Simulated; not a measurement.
System: 1T (CdI2-type) VSe2 (undistorted form, which takes a superstructure on cooling). Method: PBE-D3(BJ) (plane waves, PAW).

Run with plane-wave cutoff 520 eV, spin-polarised with parallel moments, scalar-relativistic PAW data made under PBE.

Computed at the level's own relaxed cell.

Problem. Predict the volume per atom, lattice constant a and c axis length.

Solution. 
* **volume per atom**: 18.75 Å³/atom
* **lattice constant a**: 3.295 Å
* **c axis length**: 5.984 Å

Note: the magnetic order was assumed, not searched for or taken from measurement; the moments ended far under their starting size, a low-moment state that need not be the lowest; the volume lies 6 % below that of the published cell; the bulk modulus comes from volumes at which shape and atoms were relaxed.

Computing time: roughly 30 core-minutes.
